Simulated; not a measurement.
CdAs2 (I4₁22, No. 98; cell taken from a computed entry) was calculated with r²SCAN+SOC (plane waves, PAW).

Settings: plane-wave cutoff 560 eV, 8×8×8 k mesh, Fermi–Dirac smearing 0.01 eV, PAW data made under PBE.

Cell (relaxed with PBEsol):

```cif
data_As8Cd4
_chemical_formula_sum 'Cd4 As8'
_space_group_name_H-M_alt 'I4122'
_space_group_IT_number 98
_space_group_name_Hall 'I 4bw 2bw'
_cell_length_a 7.95175
_cell_length_b 7.95175
_cell_length_c 4.66454
_cell_angle_alpha 90.000
_cell_angle_beta 90.000
_cell_angle_gamma 90.000
loop_
_atom_site_label
_atom_site_type_symbol
_atom_site_symmetry_multiplicity
_atom_site_Wyckoff_symbol
_atom_site_fract_x
_atom_site_fract_y
_atom_site_fract_z
_atom_site_occupancy
Cd1 Cd 4 a 0.00000 0.00000 0.00000 1
As1 As 8 f 0.25000 0.05864 0.37500 1
```
(The calculation used a cell of 6 atoms; values per cell refer to that cell.)

**Question.** Predict the band gap, smallest direct gap on the k points sampled and Γ–Γ gap.

**Answer.** 
- band gap = 0.68 eV (indirect)
- smallest direct gap on the k points sampled = 1.20 eV
- Γ–Γ gap = 1.57 eV

Note: cell and atoms aren't relaxed at this level (largest force component 0.13 eV/Å, pressure 1.3 GPa).

The computed numbers hold no vibrational or temperature effects.
